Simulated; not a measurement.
System: antifluorite Mg₂Si. Method: G0W0@HSE06 (unnamed code hard PAW, contour deformation).

The cell has the measured lattice parameters. Conventional cell: a = 6.3470 Å, b = 6.3470 Å, c = 6.3470 Å, α = 90.00°, β = 90.00°, γ = 90.00°.

The quasiparticle gap at Γ at a fixed k mesh 4×4×4:

| response cutoff | value (eV) |
|---|---|
| 150 eV, 490 empty bands | 2.648 |
| 200 eV, 754 empty bands | 2.654 |
| 250 eV, 1054 empty bands | 2.658 |
| 300 eV, 1386 empty bands | 2.661 |

Task: Taking the value to converge with the response cutoff E as E^(−3/2), extrapolate from the last two rows.

Result: With y = y∞ + c/w and weights w = 3953 and 5196 for the last two rows, y∞ = (w2 y2 − w1 y1)/(w2 − w1) = (5196 × 2.661 − 3953 × 2.658)/1243 = 2.671 eV, which lies 0.010 beyond the last row. Successive pairs of rows give 2.665, 2.668, 2.671. The limit also hangs on the law assumed, so its last digits aren't firm.

The other settings are not extrapolated, so this is the limit in one setting alone.

At the last cutoff the smallest gap on this mesh is 0.77 eV, with an edge away from Γ.

Note: GW on a hybrid start was not checked against another program.
